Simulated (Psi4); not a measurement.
**CH6N+ (methanamine, conjugate acid): MP2/def2-TZVPD (density fitting with cc-pvqz-jkfit, density fitting for correlation, sweep point 5)**

What is the vertical electron affinity of CH6N+ (methanamine, conjugate acid) at MP2/def2-TZVPD (density fitting with cc-pvqz-jkfit, density fitting for correlation, sweep point 5)? 

The results are computed with Psi4 1.11.

2 further runs of the same task are left out: 2 set aside as unsound or not needed.

## (1) The molecule

CH6N+ has 8 atoms, charge +1, and is taken as a singlet. SMILES: `C[NH3+]`. Geometry: relaxed at PBE0-D4/def2-TZVP.

Bond lengths: C1–N2 1.497 Å, C1–H3 1.087 Å, C1–H4 1.088 Å, C1–H5 1.087 Å, N2–H6 1.023 Å, N2–H7 1.023 Å, N2–H8 1.023 Å. Some angles: C1–N2–H6 111.4°, C1–N2–H7 111.4°, C1–N2–H8 111.4°, N2–C1–H3 108.5°, N2–C1–H4 108.5°, N2–C1–H5 108.5°, H6–N2–H7 107.4°, H6–N2–H8 107.4°, H7–N2–H8 107.4°, H3–C1–H4 110.4°.

## (2) A single-point energy at MP2/def2-TZVPD (density fitting with cc-pvqz-jkfit, density fitting for correlation, sweep point 5)

Input file job.dat:

```
memory 1600 mb

molecule molecule1 {
  1 1
  C     -0.225100     0.293000    -0.663400
  N      0.218700    -0.284600     0.644500
  H     -0.041000    -0.440800    -1.444600
  H     -1.286800     0.519400    -0.597800
  H      0.345600     1.199300    -0.851500
  H      0.065500     0.371300     1.413900
  H      1.214900    -0.515300     0.632300
  H     -0.291800    -1.142300     0.866700
  symmetry c1
}

set {
  reference rhf
  puream true
  scf_type df
  num_frozen_docc 2
  df_basis_scf cc-pvqz-jkfit
}

energy_value, wavefunction = energy('mp2/def2-TZVPD', return_wfn=True)
print_variables()
```

Command:

```console
$ psi4 -n 1 job.dat job.out
```

job.out:

```text
[...]
  Running in c1 symmetry.
[...]
  Nuclear repulsion =   47.967518291850354
[...]
  Multiplicity = 1
[...]
  Nalpha       = 9
  Nbeta        = 9
[...]
    Number of basis functions: 128
[...]
   @DF-RHF iter   1:   -95.54736902813801   -6.45714e-02   2.50777e-03 ADIIS/DIIS
[...]
   @DF-RHF iter  10:   -95.61757953988099   -8.25651e-12   2.72140e-09 DIIS
[...]
    Orbital Energies [Eh]
    ---------------------
    Doubly Occupied:
       1A    -15.911800     2A    -11.490062     3A     -1.529256
       4A     -1.176580     5A     -0.987979     6A     -0.987946
       7A     -0.868539     8A     -0.781658     9A     -0.781598
[...]
  @DF-RHF Final Energy:   -95.61757953988099
   => Energetics <=
    Nuclear Repulsion Energy =             47.9675182918503538
    One-Electron Energy =                -218.1393596564020925
    Two-Electron Energy =                  74.5542618246707463
    Total Energy =                        -95.6175795398809925
[...]
 Multipole Moments:
 ------------------------------------------------------------------------------------
     Multipole            Electronic (a.u.)      Nuclear  (a.u.)        Total (a.u.)
 ------------------------------------------------------------------------------------
 L = 1.  Multiply by 2.5417464519 to convert [e a0] to [Debye]
 Dipole X            :          0.3111103           -0.0591378            0.2519725
 Dipole Y            :         -0.4046106            0.0767526           -0.3278579
 Dipole Z            :          0.9164607           -0.1740875            0.7423732
 Magnitude           :                                                    0.8497640
[...]
```

Run time: 2 s. Hardware: 1 thread of Intel Xeon 6975P-C (Granite Rapids), shared host; peak memory 0.27 GiB.

## (3) Doublet neutral CH6N, same level

Input file input.inp:

```
memory 1600 mb

molecule geom {
  0 2
  C     -0.225100     0.293000    -0.663400
  N      0.218700    -0.284600     0.644500
  H     -0.041000    -0.440800    -1.444600
  H     -1.286800     0.519400    -0.597800
  H      0.345600     1.199300    -0.851500
  H      0.065500     0.371300     1.413900
  H      1.214900    -0.515300     0.632300
  H     -0.291800    -1.142300     0.866700
  symmetry c1
}

set basis def2-TZVPD
set reference uhf
set puream true
set scf_type df
set num_frozen_docc 2
set df_basis_scf cc-pvqz-jkfit
set maxiter 150

energy("mp2")
print_variables()
```

Command:

```console
$ psi4 -n 1 input.inp input.out
```

input.out:

```text
[...]
  Running in c1 symmetry.
[...]
  Nuclear repulsion =   47.967518291850354
[...]
  Multiplicity = 2
[...]
  Nalpha       = 10
  Nbeta        = 9
[...]
    Number of basis functions: 128
[...]
   @DF-UHF iter   1:   -95.63049818243853   -1.47701e-01   3.02313e-03 DIIS/ADIIS
[...]
   @DF-UHF iter  13:   -95.73785552131204   -8.11013e-11   9.57813e-09 DIIS
[...]
   @S^2 Observed:                7.511909839E-01
[...]
    Orbital Energies [Eh]
    ---------------------
    Alpha Occupied:
       1A    -15.686944     2A    -11.304649     3A     -1.320326
       4A     -0.987568     5A     -0.770534     6A     -0.770500
       7A     -0.671675     8A     -0.594239     9A     -0.594180
      10A     -0.124854
    Alpha Virtual:
      11A      0.065110    12A      0.090206    13A      0.090210
      14A      0.144343    15A      0.145257    16A      0.145263
      17A      0.177741    18A      0.177751    19A      0.228742
      20A      0.233471    21A      0.233477    22A      0.270833
      23A      0.270837    24A      0.278981    25A      0.282053
[...]
  @DF-UHF Final Energy:   -95.73785552131204
   => Energetics <=
    Nuclear Repulsion Energy =             47.9675182918503538
    One-Electron Energy =                -221.9324782580290218
    Two-Electron Energy =                  78.2271044448666260
    Total Energy =                        -95.7378555213120421
  UHF NO Occupations:
  HONO-2 :    8  A 1.9998227
  HONO-1 :    9  A 1.9998226
[...]
 Multipole Moments:
 ------------------------------------------------------------------------------------
     Multipole            Electronic (a.u.)      Nuclear  (a.u.)        Total (a.u.)
 ------------------------------------------------------------------------------------
 L = 1.  Multiply by 2.5417464519 to convert [e a0] to [Debye]
 Dipole X            :         -0.2712114           -0.0591378           -0.3303492
 Dipole Y            :          0.3528790            0.0767526            0.4296316
 Dipole Z            :         -0.7987866           -0.1740875           -0.9728741
 Magnitude           :                                                    1.1136418
[...]
```

Wall time 2.3 s (1 thread of Intel Xeon 6975P-C (Granite Rapids), shared host); peak memory 0.26 GiB.

## (4) Results

At MP2/def2-TZVPD (density fitting with cc-pvqz-jkfit, density fitting for correlation, sweep point 5), 2 core orbitals frozen:

| quantity | value |
| --- | --- |
| singlet CH6N+: total energy | -96.00047 Eh |
| singlet CH6N+: HOMO energy (Hartree–Fock orbitals) | -21.27 eV |
| singlet CH6N+: LUMO energy (Hartree–Fock orbitals) | -3.16 eV |
| singlet CH6N+: HOMO–LUMO gap (Hartree–Fock orbitals) | 18.11 eV |
| singlet CH6N+: correlation energy (2 core orbitals frozen) | -382.9 mEh |
| doublet neutral CH6N: total energy | -96.14077 Eh |
| doublet neutral CH6N: HOMO energy (Hartree–Fock orbitals) (highest over α and β) | -3.40 eV |
| doublet neutral CH6N: LUMO energy (Hartree–Fock orbitals) (lowest over α and β) | 1.61 eV |
| doublet neutral CH6N: correlation energy (2 core orbitals frozen) | -402.9 mEh |
| doublet neutral CH6N: ⟨S²⟩ of the reference determinant | 0.751 |
| vertical electron affinity (to the doublet neutral) | 3.818 eV |

In words: At fixed nuclei the extra electron is bound by 3.82 eV (368 kJ/mol).
